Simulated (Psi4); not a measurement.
# revPBE/def2-TZVP run of CHNS (isothiocyanic acid)

What is the vertical ionisation energy of CHNS (isothiocyanic acid) at revPBE/def2-TZVP? 

The calculation is run with Psi4 1.11.

### 1 The structure to begin with

The species is CHNS (4 atoms), meant as a singlet with charge 0. SMILES: `N=C=S`. The shape is that of a PBE0-D4/def2-TZVP optimisation.

Bond lengths: N1–C2 1.197 Å, C2–S3 1.563 Å, N1–H4 1.004 Å. Angles: N1–C2–S3 174.4°, C2–N1–H4 132.5°.

### 2 Energy and forces at revPBE/def2-TZVP

The input, job.py:

```python
import psi4

psi4.set_memory(2200000000)
psi4.set_num_threads(1)
psi4.set_output_file('run.log', False)

molecule = psi4.geometry("""
0 1
N     -0.47256381     1.19931468    -0.89813014
C      0.57872863    -0.38964263     0.32253845
S      2.19752472    -2.33795026     1.84310658
H     -2.30370843     1.52825931    -1.26751490
units au
symmetry c1
""")

psi4.set_options({
    'basis': 'def2-TZVP',
    'reference': 'rks',
    'puream': True,
    'e_convergence': 1e-09,
    'd_convergence': 1e-08,
    'scf_type': 'pk',
    'dft_radial_points': 99,
    'dft_spherical_points': 590,
})

energy_value = psi4.gradient('revpbe')
print('gradient / Eh bohr^-1')
print(energy_value.np.round(6))
```

Launch:

```
$ python job.py
```

run.log:

```text
[...]
  Running in c1 symmetry.
[...]
  Nuclear repulsion =   80.201261349924096
[...]
  Multiplicity = 1
[...]
  Nalpha       = 15
  Nbeta        = 15
[...]
    Number of basis functions: 105
[...]
   @RKS iter   1:  -491.10178238217213    2.02315e-01   1.01195e-02 DIIS/ADIIS
[...]
   @RKS iter  13:  -491.59991965604269   -2.84217e-13   1.50477e-09 DIIS
[...]
    Orbital Energies [Eh]
    ---------------------
    Doubly Occupied:
       1A    -88.068110     2A    -14.026381     3A     -9.996744
       4A     -7.683495     5A     -5.699053     6A     -5.693884
       7A     -5.692114     8A     -0.878421     9A     -0.719604
      10A     -0.560668    11A     -0.407519    12A     -0.366294
      13A     -0.365948    14A     -0.247688    15A     -0.233518
[...]
  @RKS Final Energy:  -491.59991965604269
   => Energetics <=
    Nuclear Repulsion Energy =             80.2012613499240956
    One-Electron Energy =                -834.9498348471743157
    Two-Electron Energy =                 301.4300637126390257
    DFT Exchange-Correlation Energy =     -38.2814098714315563
    Empirical Dispersion Energy =           0.0000000000000000
    VV10 Nonlocal Energy =                  0.0000000000000000
    Total Energy =                       -491.5999196560426867
[...]
 Multipole Moments:
 ------------------------------------------------------------------------------------
     Multipole            Electronic (a.u.)      Nuclear  (a.u.)        Total (a.u.)
 ------------------------------------------------------------------------------------
 L = 1.  Multiply by 2.5417464519 to convert [e a0] to [Debye]
 Dipole X            :          0.9895102           -1.6999670           -0.7104567
 Dipole Y            :         -1.0518191            1.2503437            0.1985246
 Dipole Z            :          0.8292590           -1.0236483           -0.1943893
 Magnitude           :                                                    0.7628552
[...]
  -Total Gradient:
     Atom            X                  Y                   Z
    ------   -----------------  -----------------  -----------------
       1        0.007061157454    -0.020360853118     0.015177950421
       2       -0.005745928045     0.012350799474    -0.009312501010
       3       -0.008276293773     0.009415318083    -0.007381138627
       4        0.006960155462    -0.001403866770     0.001514616740
[...]
```

Standard output:

```text
gradient / Eh bohr^-1
[[ 0.007061 -0.020361  0.015178]
 [-0.005746  0.012351 -0.009313]
 [-0.008276  0.009415 -0.007381]
 [ 0.00696  -0.001404  0.001515]]
```

Wall time 14 s (1 thread of INTEL XEON PLATINUM 8581C at 2.10GHz (Emerald Rapids), shared host); peak memory 1 GiB.

### 3 The doublet cation: the energy at U-revPBE/def2-TZVP

The input, input.in:

```
memory 2200 MB

molecule geom {
  1 2
  N     -0.47256381     1.19931468    -0.89813014
  C      0.57872863    -0.38964263     0.32253845
  S      2.19752472    -2.33795026     1.84310658
  H     -2.30370843     1.52825931    -1.26751490
  units bohr
  symmetry c1
}

set basis def2-TZVP
set reference uks
set puream true
set e_convergence 1e-09
set d_convergence 1e-08
set scf_type pk
set dft_radial_points 99
set dft_spherical_points 590
set maxiter 100

result, w = energy("revpbe", return_wfn=True)
```

Launch:

```
$ psi4 input.in input.out -n 1
```

input.out:

```text
[...]
  Running in c1 symmetry.
[...]
  Nuclear repulsion =   80.201261349924096
[...]
  Multiplicity = 2
[...]
  Nalpha       = 15
  Nbeta        = 14
[...]
    Number of basis functions: 105
[...]
   @UKS iter   1:  -490.83847165887073    4.65626e-01   8.79621e-03 ADIIS/DIIS
[...]
   @UKS iter  14:  -491.23654905617360   -6.70752e-12   9.76022e-09 DIIS
[...]
   @S^2 Observed:                7.612417940E-01
[...]
    Orbital Energies [Eh]
    ---------------------
    Alpha Occupied:
       1A    -88.402764     2A    -14.331125     3A    -10.274092
       4A     -8.012798     5A     -6.032172     6A     -6.025917
       7A     -6.018887     8A     -1.164649     9A     -1.026068
      10A     -0.831888    11A     -0.700016    12A     -0.657083
      13A     -0.639294    14A     -0.549169    15A     -0.529022
    Alpha Virtual:
      16A     -0.334680    17A     -0.318607    18A     -0.228636
      19A     -0.171361    20A     -0.121768    21A     -0.049305
      22A     -0.020220    23A     -0.009958    24A      0.003338
      25A      0.004352    26A      0.031725    27A      0.033659
[...]
  @UKS Final Energy:  -491.23654905617360
   => Energetics <=
    Nuclear Repulsion Energy =             80.2012613499240956
    One-Electron Energy =                -825.9923818169239667
    Two-Electron Energy =                 292.5225087608649801
    DFT Exchange-Correlation Energy =     -37.9679373500386461
    Empirical Dispersion Energy =           0.0000000000000000
    VV10 Nonlocal Energy =                  0.0000000000000000
    Total Energy =                       -491.2365490561736010
[...]
 Multipole Moments:
 ------------------------------------------------------------------------------------
     Multipole            Electronic (a.u.)      Nuclear  (a.u.)        Total (a.u.)
 ------------------------------------------------------------------------------------
 L = 1.  Multiply by 2.5417464519 to convert [e a0] to [Debye]
 Dipole X            :          0.9534541           -1.6999670           -0.7465129
 Dipole Y            :         -1.0394310            1.2503437            0.2109127
 Dipole Z            :          0.8177277           -1.0236483           -0.2059206
 Magnitude           :                                                    0.8026013
[...]
```

Run time: 15 s. Hardware: 1 thread of INTEL XEON PLATINUM 8581C at 2.10GHz (Emerald Rapids), shared host; peak memory 1 GiB.

### 4 What came out

At revPBE/def2-TZVP:

```
                                          quantity          value
                        singlet CHNS: total energy  -491.59992 Eh
                       singlet CHNS: dipole moment         1.94 D
                         singlet CHNS: HOMO energy       -6.35 eV
                         singlet CHNS: LUMO energy       -1.92 eV
                       singlet CHNS: HOMO–LUMO gap        4.43 eV
            singlet CHNS: largest force on an atom     1.355 eV/Å
                      doublet cation: total energy  -491.23655 Eh
doublet cation: HOMO energy (highest over α and β)      -14.10 eV
 doublet cation: LUMO energy (lowest over α and β)      -13.39 eV
                              doublet cation: ⟨S²⟩          0.761
vertical ionisation energy (to the doublet cation)       9.888 eV
```

**Reading.** The vertical ionisation energy comes to 9.89 eV (228 kcal/mol). The largest force (singlet CHNS) is 1.36 eV/Å: the shape isn't a stationary point for this species at this level. −ε(HOMO) before ionisation, 6.35 eV, is 3.53 eV below this ionisation energy.
